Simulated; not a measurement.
Seven cases of atomisation energy with at least one element from Mg to Br (electronic energies, kcal/mol); geometries: B3LYP-D3(BJ)/def2-TZVP. The cases were drawn at random from those of this class that have a high level and all functionals, leaving out states under which another spin lies or may lie. Left out are anions, K, Ca, elements past Kr, ionisation of Li, Na and Mg, pi-pi* triplets of linear molecules and other triplets made from a closed-shell parent. Runs that doubt their state, and full CI more than 15 mEh from coupled cluster, are set aside; a case stays where another high level and all functionals remain. AFQMC serves as high level only in triple zeta or larger, with a steady walk, a bar under 0.8 kcal/mol and agreement with other high levels or trials where they ran; where none ran, an unstable determinant or (outside 3d species) a high T1 diagnostic also bars it, so strongly correlated cases are thinned. No case was kept or dropped by the size of a functional's miss. High levels with a bar over 0.5 kcal/mol are left out too, and the seventh case lies inside the range of the six. Affinities count positive where energy is released, gaps as the second state minus the first. PBE is by the program in def2-TZVPD. High levels: P = CCSD(T)/CBS(cc-pV(Q+d)Z,cc-pV(5+d)Z) + [CCSDT(Q) - CCSD(T)]/cc-pV(T+d)Z + core + X2C; Q = CCSD(T)/CBS(cc-pV(T+d)Z,cc-pV(Q+d)Z) + [CCSDT(Q) - CCSD(T)]/cc-pV(D+d)Z + core + X2C; R = CCSD(T)/CBS(cc-pVTZ,cc-pVQZ) + [CCSDT(Q) - CCSD(T)]/cc-pVDZ; S = CCSD(T)/CBS(def2-TZVPP,def2-QZVPP) + [CCSDT(Q) - CCSD(T)]/def2-QZVPP + [CCSDTQ - CCSDT(Q)]/def2-SVP; T = CCSD(T)/CBS(def2-TZVPP,def2-QZVPP) + [CCSDT(Q) - CCSD(T)]/def2-SVP; U = CCSD(T)/CBS(def2-TZVPP,def2-QZVPP) + [CCSDT(Q) - CCSD(T)]/def2-TZVPP. UHF or UKS for unpaired electrons; spin-orbit terms are left out. Correlated methods leave the cores frozen (noble-gas shells, and filled d and f shells in the p block). Rows without X2C or -DK are non-relativistic. CBS(X,Y): correlation extrapolated as X^-3, Hartree-Fock from the larger set (Q,5: extrapolated as (X+1)exp(-9√X)). A bracket is a step between two methods taken in the basis named. Functionals run without relativity, which enters their misses. 'core' is core correlation in cc-pwCVTZ (1s frozen past Ne), 'X2C' scalar relativity in cc-pVTZ-DK, both at CCSD(T). Where a partner has so few electrons that a lower coupled-cluster level is exact, that level stands in. Spin-orbit terms, left out, reach several kcal/mol for Br and I, and more for heavier atoms. The T1 diagnostic of GeS ([S]=[Ge], singlet) reaches 0.029 in the sets run. The restricted determinant of C4H4S (c1ccsc1, singlet) is unstable towards broken spin symmetry in at least one set run. The spin of FMg ([F][Mg], doublet) was assumed, and the state is the lowest solution found for it.

```csv
case,PBE,level,high level
GeSiH6 (SMILES [GeH3][SiH3]),496.6,U,510.0
"C4H4S (thiophene, SMILES c1ccsc1)",996.5,Q,965.8
GeS (SMILES [Ge]=[S]),138.6,S,132.8
"MgF (SMILES [F][Mg], doublet)",108.1,S,107.8
"GeSiH5 (SMILES [SiH3][GeH2], doublet)",413.9,T,423.9
"CBrF2 (SMILES F[C](F)Br, doublet)",322.0,R,295.1
P2H4 (SMILES PP),370.6,P,withheld
```

Q: Fit a straight line from PBE to the high level over the first six rows by least squares, predict the seventh, and compare with the calculation.

A: Means: PBE 412.62, high level 405.90. Sxx = 524002, Sxy = 511333, slope 0.9758, intercept +3.27 kcal/mol; residual standard deviation 18.7 kcal/mol. Seventh row: 0.9758·(370.6) +3.27 = 364.9 kcal/mol. The calculation gave 370.0 kcal/mol: the line differs from it by -5.1, PBE itself by +0.6.
